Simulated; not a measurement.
System: N2H4, charge 0, triplet. This triplet is an excited state, 4.4 eV above the singlet at CCSD(T)/cc-pVQZ. N2H4 (parent SMILES NN, triplet).
B3LYP-D3(BJ)/def2-TZVP minimum from the program:
```
N
N 1 1.3206
H 2 1.0509 1 112.22
H 1 1.0509 2 112.22 3 171.41
H 1 1.0509 4 134.77 2 168.77
H 2 1.0509 3 134.77 1 168.77
```
Charge 0, spin multiplicity 3.

Total energies in aug-cc-pVDZ, 14 correlated electrons, 2 frozen orbitals. UHF or UKS for unpaired electrons; spin-orbit terms are left out. Correlated methods leave the cores frozen. No relativity. The determinant of H4N2 (parent SMILES NN, triplet) is a minimum of the SCF energy. The spin of H4N2 (parent SMILES NN, triplet) was assumed, and the state is the lowest solution found for it.

```json
[
 {"method": "HF", "program": "unnamed code", "energy (Eh)": "-111.06101", "minus CCSDT(Q) (mEh)": "400.51"},
 {"method": "MP2", "program": "unnamed code", "energy (Eh)": "-111.42254", "minus CCSDT(Q) (mEh)": "38.98"},
 {"method": "CCSD", "program": "unnamed code", "energy (Eh)": "-111.44628", "minus CCSDT(Q) (mEh)": "15.24"},
 {"method": "CCSD(T)", "program": "unnamed code", "energy (Eh)": "-111.45964", "minus CCSDT(Q) (mEh)": "1.88"},
 {"method": "CCSDT(Q)", "program": "unnamed code", "energy (Eh)": "-111.46152", "minus CCSDT(Q) (mEh)": "0.00"}
]
```

Rough core times of the program's runs on a shared machine: CCSD(T) 30 s, CCSDT(Q) 10 min.
